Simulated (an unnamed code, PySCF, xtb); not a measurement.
Diatomic Ag$_{2}$, closed-shell singlet (the spin of the measured ground state). No spin–orbit coupling.

The constants come from a fifth-degree fit in 1/R (seven points, main isotopes). In def2 and cc sets the state is the lowest found near the PBE0 minimum, followed along R. The singlet is held restricted. HF and MP2 rows in def2 and cc sets belong to the determinant that coupled cluster picked by its CCSD energy.

Correlated levels freeze the inner cores; with def2 sets outer-core shells near the valence are correlated too. CBS(a, b) extrapolates the correlation energy as X⁻³ and adds the Hartree–Fock energy of set b. Rows in LANL2DZ carry no dispersion term and start afresh at each structure. LANL2DZ brings its own core potentials from Na on.

Codes used: unnamed code (Gaussian orbitals); PySCF for LANL2DZ rows; xtb for the GFN methods. Each number belongs to the level named beside it. In def2 rows elements past Kr take small-core potentials, without spin–orbit coupling.

D_e counts from each atom's lowest state at the same level, without counterpoise or zero-point energy.

```tsv
level	r_e (Å)	ω_e (cm⁻¹)	ω_e x_e (cm⁻¹)	D_e (eV)
GFN1-xTB	2.582	…	0.81	-
PBE/def2-TZVPP	2.567	182	0.60	1.79
B3LYP/LANL2DZ	2.612	177	0.61	-
wB97X-V/def2-TZVPP	2.564	189	0.49	1.53
B2PLYP/def2-TZVPP	2.559	185	0.57	-
SCS-MP2/def2-TZVPP	2.525	195	0.54	-
SCS-MP2/def2-QZVPP	2.512	204	0.59	-
CCSD(T)/CBS(def2-TZVPP, def2-QZVPP)	…	…	0.66	1.71
```

Problem. Complete the blanks.

Solution. 
- CCSD(T)/CBS(def2-TZVPP, def2-QZVPP), r_e (Å): 2.527
- CCSD(T)/CBS(def2-TZVPP, def2-QZVPP), ω_e (cm⁻¹): 200
- GFN1-xTB, ω_e (cm⁻¹): 232

Measured for the ground state: r_e 2.53 Å, D_0 1.648 ± 0.03 eV [compilation of Schultz, Zhao and Truhlar]. ω_e 192.4 cm-1, ω_e x_e 0.643 cm-1 [Huber and Herzberg (1979), NIST Chemistry WebBook].

The unnamed code is a quantum-chemistry and plane-wave program.
